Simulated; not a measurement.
## One elementary step

Start structure (C$_{2}$H$_{3}$Cl$_{2}$F, closed shell), relaxed at PBE0-D4/def2-TZVP:

```xyz
8
angstrom
F -0.3842 -1.4568 0.8487
C -0.2950 -0.5770 -0.1690
Cl 0.6333 -1.3529 -1.4700
Cl -1.9446 -0.2482 -0.7409
C 0.3765 0.6837 0.2955
H 1.3759 0.4383 0.6565
H 0.4492 1.3941 -0.5254
H -0.2111 1.1186 1.1047
```

The step: C₂H₃Cl₂F (CC(F)(Cl)Cl) → C₂H₂Cl₂ (C=C(Cl)Cl) + HF; bonds formed: F1–H8; bonds broken: F1–C2, C5–H8. Program: an electronic-structure code. Basis: def2-TZVPP and def2-QZVPP. Cores are frozen in the correlated methods. Extrapolation: Hartree–Fock as exp(−7.88 √X), correlation as X^−2.97. Energies below are by CCSD(T) at an estimated basis limit (MP2 extrapolated from triple and quadruple zeta, plus CCSD(T) − MP2 in triple zeta).

Q: What are the electronic barrier and the energy of the step, from the start structure to the end structure? (An estimate is asked for; the value comes from the calculation.)

A: Computed: Barrier 3.022 eV; step energy 0.677 eV (uphill); reverse barrier, their difference, 2.345 eV. Barrier and step energy count from the start structure, the reverse barrier from the end structure.

The saddle point: One imaginary mode of 1734i cm⁻¹.
```json
{"pair": "F1–H8", "start (Å)": "2.59", "saddle (Å)": "1.31", "end (Å)": "0.93"}
{"pair": "F1–C2", "start (Å)": "1.35", "saddle (Å)": "2.00", "end (Å)": "3.26"}
{"pair": "C5–H8", "start (Å)": "1.09", "saddle (Å)": "1.28", "end (Å)": "2.15"}
```

Zero-point energy (harmonic, PBE0-D4): ZPE is 1.335 eV at the start and 1.147 eV at the saddle, so the barrier goes from 3.022 to 2.835 eV.

First-order rate constant out of the start structure at 498 K by transition-state theory, with harmonic vibrational free energies alone and no tunnelling: ΔA‡ = 2.823 eV, so k = (kB T/h) exp(−ΔA‡/kB T) ≈ 10^-16 s⁻¹ (an order of magnitude at best: rotation, the number of equivalent paths and anharmonicity are left out).

The T1 diagnostic stays at or below 0.019.

For scale, one of the runs: CCSD(T)/def2-TZVPP, 219 basis functions (an equivalent command: `dft run in.yaml --threads 4`). Time: 92 s of wall clock on 4 CPU threads; the host was shared. Peak host memory: 3.4 GiB.
